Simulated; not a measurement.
Voigt–Reuss–Hill shear modulus (GPa) of 37 elemental metals, computed with PBE (PAW) and with LDA (plane waves, PAW). The set holds measured phases with no doubt noted on the run or the magnetic state but for the caveats below. 6 more of the class have both values but aren't in it, for one of these reasons: built or high-temperature cells, doubts on the run or the magnetic state, unlike cells, values of zero, layered or molecular crystals. Solids without a value at one level (not run, failed, or a magnetic order lost), or held back for tests, aren't counted.

Every twentieth of the way through the set, in order of the shift (worked out from unrounded values):

| solid | PBE | LDA | shift (%) |
|---|---|---|---|
| hcp Zr | 34.4 | 26.3 | -24 |
| hcp Ti | 47.4 | 42.5 | -10.5 |
| bcc Li | 5.05 | 4.94 | -2.2 |
| hcp Y | 26.5 | 26.1 | -1.3 |
| hcp Mg | 20.1 | 22.2 | +10.0 |
| hcp Re | 176 | 195 | +10.6 |
| hcp Tc | 143 | 161 | +12.6 |
| fcc Ir | 221 | 251 | +13.6 |
| hcp Ru | 197 | 226 | +14.7 |
| fcc Pb | 10.9 | 12.7 | +16.5 |
| bcc Rb | 0.88 | 1.03 | +17.6 |
| hcp Lu | 31.9 | 37.9 | +18.8 |
| fcc Rh | 154 | 184 | +19.7 |
| bcc Ba | 5.76 | 6.96 | +21 |
| fcc Cu | 52.4 | 66.3 | +26 |
| fcc Pt | 53.6 | 69.1 | +29 |
| fcc Au | 21.5 | 28.1 | +31 |
| fcc Pd | 41.6 | 55.7 | +34 |
| hcp Zn | 41.8 | 57.1 | +37 |
| fcc Ag | 27.9 | 41.3 | +48 |
| hcp Cd | 13.6 | 29.1 | +113 |

The shift from PBE to LDA has a median of +17.6 %, and eight in ten lie between -3.4 % and +38 %; LDA is the larger in 31 of 37. Each level is at its own cell, so the shift holds the change of volume too.

The program's runs of these crystals have no spin polarisation, but for bcc Fe, hcp Co, fcc Ni.

Density-functional runs with spin start from parallel moments for bcc Fe, parallel moments for hcp Co, parallel moments for fcc Ni.

Spin–orbit coupling is left out, also for the solids with elements from indium on (fcc Pt, hcp Os, bcc Ba, white tin (β-Sn), double-hcp La, hcp Tl, fcc Ir, hcp Re, bcc Cs, hcp Hf and 3 more); its size isn't shown.

Each level is taken at its own relaxed cell. The program's density-functional and Hartree–Fock values are scalar-relativistic unless marked +SOC, with PAW data made under PBE.
